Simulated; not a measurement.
Rock-salt MgSe: band gap by level of theory

No measured gap is given here.

| level (code) | value (eV) | cell (Å³/atom) |
|---|---|---|
| LDA | 1.65 (indirect) | 20.35 |
| PBE | 1.82 (indirect) | 20.35 |
| PBE-D3(BJ) | 1.85 | 19.95 |
| PBE-D4 | 1.83 | 20.15 |
| r²SCAN+rVV10 | 2.47 | 20.28 |
| PBE0 | 3.36 (indirect) | 20.35 |
| Hartree–Fock | 8.64 (indirect) | 20.35 |
| G0W0@LDA+SOC | 2.98 | 20.35 |

Computed values are for a static lattice. Levels without +SOC have no spin–orbit coupling; where heavier elements are present it shifts gaps, mostly down, and can invert bands.  PBE-D3(BJ), PBE-D4, r²SCAN+rVV10: the gap is read on the k mesh or supercell of the run alone and can be too large. G0W0@LDA+SOC: spin–orbit coupling enters as the shift of the gap found with a semilocal functional. Values are at the measured cell; PBE-D3(BJ) at the level's own relaxed cell; PBE-D4 at the level's own equilibrium cell; r²SCAN+rVV10 at the level's own equilibrium cell. Cutoffs and k meshes differ between the levels. The program's density-functional and Hartree–Fock values are scalar-relativistic unless marked +SOC, with PAW data made under PBE.

The program is a quantum-chemistry and plane-wave code.
